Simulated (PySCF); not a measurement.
Species: C4H5O (doublet state).
Numbering: `[O:1]=[C:2]1[CH:3][CH2:4][CH2:5]1` (hydrogens: H6 on C3; H7, H8 on C4; H9, H10 on C5)

Method: UKS B3LYP, IGLO-III on C O, pcH-1 on H, non-relativistic, mean-field spin-orbit, GIAO (PySCF). Geometry: PBE0-D3(BJ)/def2-SVP; no solvent, vibrations or thermal averaging. The SCF solution wasn't tested for stability.

Principal values of hyperfine tensors in MHz (contact and dipolar terms together), for some of the nuclei:

```tsv
atom	isotope	A1	A2	A3	alike by the symmetry of this geometry
H7	1H	105.24	106.55	116.57	H8
C3	13C	6.05	7.04	197.04	none
C2	13C	-44.33	-35.91	-26.09	none
C4	13C	-30.51	-26.34	-26.23	none
O1	17O	-95.68	22.19	23.07	none
C5	13C	-3.28	-3.16	0.24	none
H9	1H	-3.51	-2.39	3.26	H10
```

(1) Split each tensor into its isotropic and traceless parts, and turn a_iso into mT with g = 2.0046.

(2) What spin density at the nucleus of O1 lies behind its contact coupling (g_N = -0.75752)?

(3) H6 (1H, g_N = 5.58569) isn't in the table. Its spin density at the nucleus is -0.01137 bohr⁻³. What is its contact coupling?

(4) Name the largest traceless tensor T of the table and describe it.

(5) What first-order splitting does H7 cause when the field lies along A1, A2 or A3 of its tensor (g taken as isotropic, no quadrupole term)?

Results:

(1) a_iso = (A1 + A2 + A3)/3, Ti = Ai − a_iso; 1 mT corresponds to 28.057 MHz.

```tsv
atom	a_iso (MHz)	a_iso (mT)	T1	T2	T3
H7	109.45	3.901	-4.22	-2.90	7.12
C3	70.04	2.496	-63.99	-63.01	126.99
C2	-35.45	-1.263	-8.89	-0.47	9.35
C4	-27.69	-0.987	-2.82	1.35	1.47
O1	-16.81	-0.599	-78.87	39.00	39.87
C5	-2.07	-0.074	-1.22	-1.10	2.31
H9	-0.88	-0.031	-2.63	-1.51	4.14
```

(2) a_FC = (2μ0/3) gₑ μB g_N μN ρ(0)/(2S·h) = 800.24 MHz × g_N × ρ(0)/(2S), with ρ in bohr⁻³. With a_FC = -16.81 MHz and 2S = 1, ρ(0) = 0.02772 bohr⁻³. The nuclear moment is negative, so coupling and spin density have opposite signs.

(3) By the same relation, a_FC = -50.8 MHz. Its full tensor has the principal values -80.12, -53.19, -19.09 MHz.

(4) C3: -64.0, -63.0, 127.0 MHz, axial, in the ratio −1:−1:+2, the form that spin in one p orbital centred on that nucleus gives.

(5) 2 lines (I = 1/2), spaced by |A_i|/(g × 13.996): 3.75, 3.80, 4.15 mT along the axes of A1, A2 and A3.

The PySCF run behind this (10 atoms in its input) needed 40 s of wall time on one thread (processor not recorded).
